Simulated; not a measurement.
`C/C=C(\F)CF` + H₂ → `C=C(F)CF` + CH₄ at 298.15 K and 1 bar (hydrogenolysis of a C–C bond).

Isolated molecules relaxed with PBE0-D4/def2-TZVP; ΔE leaves out vibrations. CCSD(T)/CBS adds triple-zeta CCSD(T) − MP2 to the extrapolated MP2 energy (def2 sets, frozen cores). This one scheme is used for every species. One conformer a species, not always the lowest.

```csv
species,CCSD(T)/CBS energy (Eh),H − E (kJ/mol),S (J/(mol·K))
`C/C=C(\F)CF`,-355.37321,266.3,338.5
H₂,-1.17544,35.1,130.4
`C=C(F)CF`,-316.10894,187.7,303.3
CH₄,-40.46206,127.4,186.2
```

H − E and S are ideal-gas, rigid-rotor, harmonic terms from PBE0-D4/def2-TZVP, for one conformer and one mirror image of each species. For small species the MP2-based limit differs from directly extrapolated CCSD(T) by up to some mEh (0.8 for H₂); such offsets cancel only in part. 1 Eh = 2625.50 kJ/mol, R = 8.31446 J/(mol·K).

Problem. By hand: ΔE, ΔH, ΔS and ΔG.

Solution. ΔE = (-316.10894) + (-40.46206) − (-355.37321) − (-1.17544) = -0.02235 Eh = -58.7 kJ/mol. Δ(H − E) = 187.7 + 127.4 − 266.3 − 35.1 = 13.7, so ΔH = -45.0 kJ/mol. ΔS = 303.3 + 186.2 − 338.5 − 130.4 = 20.6 J/(mol·K). ΔG = -45.0 − 298.15 × (20.6)/1000 = -51.1 kJ/mol.

Problem. By hand: the equilibrium constant, and the temperature at which ΔG would vanish if ΔH and ΔS stayed fixed.

Solution. log₁₀ K = −ΔG/(RT ln 10) = 9.0. ΔH and −TΔS have one sign here, so there is no such temperature.

ΔH outweighs TΔS. A doubt of 5 kJ/mol in ΔE shifts log₁₀ K by 0.9 here. Other conformers and mirror images would add mixing entropy, several J/(mol·K) or more a flexible species. These are equilibria of isolated gas molecules and say nothing of rates. Largest T1 diagnostic: 0.012 (customary marks: 0.02 for closed shells, 0.045 for open ones).

Wall-clock times of runs on species here (2 to 12 atoms): PBE0-D4/def2-TZVP relaxation (4 runs), 0.15 to 33 s each; PBE0-D4/def2-TZVP vibrational analysis (4 runs), 0.15 s to 4.8 min each. They ran on 2 to 4 threads (processor not recorded). The program was a development build.
